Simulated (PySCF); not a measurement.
**Checking a proposed structure**

A compound C₃H₅F gives the data below (simulated from a calculation) and was assigned the structure `C/C=C/F`.

13C{1H} NMR (computed): δ 141.9 (CH, d, J = 12.8 Hz), 119.3 (CH2, d, J = 13.4 Hz), 86.7 (CH2, d, J = 230.9 Hz).

1H NMR (400 MHz, computed): δ 5.98 (m, 1H), 5.89 (m, 1H), 5.61 (m, 1H), 5.31 (m, 2H).

Gas phase, relativity neglected, a single conformation, one averaged value for each set of equivalent atoms. NMR shieldings at PBE0/pcSseg-1/GIAO; structure optimised with GFN2-xTB; J: B3LYP/pcJ-1; PySCF 2.14.

Referencing at the same level of theory: 1H (σref 31.72), 13C (σref 186.93) against TMS.

Question: Compare with the shifts computed for the proposed structure, pairing carbons in order of shift.

Answer: Atom-mapped SMILES (the numbers label the heavy atoms): `[CH3:1]/[CH:2]=[CH:3]/[F:4]`. Each H is labelled by its parent atom.

| atom | computed for proposal | given list | difference |
| --- | --- | --- | --- |
| C3 | 158.8 | 141.9 | +16.9 |
| C2 | 113.3 | 119.3 | -6.0 |
| C1 | 13.6 | 86.7 | -73.1 |

The rms difference is 43.5 ppm and the largest -73.1 ppm at C1 (allylic methyl carbon). The carbon types in order of shift don't match either: CH, CH, CH3 for the proposal against CH, CH2, CH2 in the data. The proposal doesn't fit.

Question: Which isomer fits?

Answer: SMILES C=CCF.

Carbon types of the structure: 1 × CH, 2 × CH2, which accounts for all hydrogens. δC 141.9: alkene CH; the olefinic region. δC 119.3: terminal =CH2 carbon; an sp2 carbon of a C=C bond. δC 86.7: allylic sp3 CH2 bonded to F; the inductive effect lowers its shielding. δH 5.98: hydrogen on an alkene CH; attached to an sp2 carbon and in the plane of the double bond.

Other isomers checked: C=C(C)F (rms 44.6 ppm).

The data come from this structure; uniqueness wasn't tested.

Common functionals overestimate the size of one-bond C–F couplings by tens of Hz; these are unscaled. Splittings below 1 Hz are ignored in the labels, and close J values are merged. Unscaled 3J(H,H) at this level run about 10 % above measured values. Shifts are as computed. Against solution values, carbons near 30 ppm lie about +3 ppm off and those near 130 ppm about +5 ppm. Of 1211 compounds with measured shifts, 218 miss one by over three times the rms of a fit or turn the order of signals round; such compounds aren't used in these exercises. Couplings across =CH–CH2 type bonds come from one rotamer and its mirror image, and can be 1–2 Hz further off. 3J across rotatable bonds or in flexible rings reflects this conformer alone.

Wall times with 9 atoms in the input: PBE0/pcSseg-1 NMR shielding (3 runs), 4.1 to 7.9 s each; B3LYP/pcJ-1 indirect spin-spin coupling, 13 s. They ran on one thread (processor not recorded). Each time covers all that its run computed.
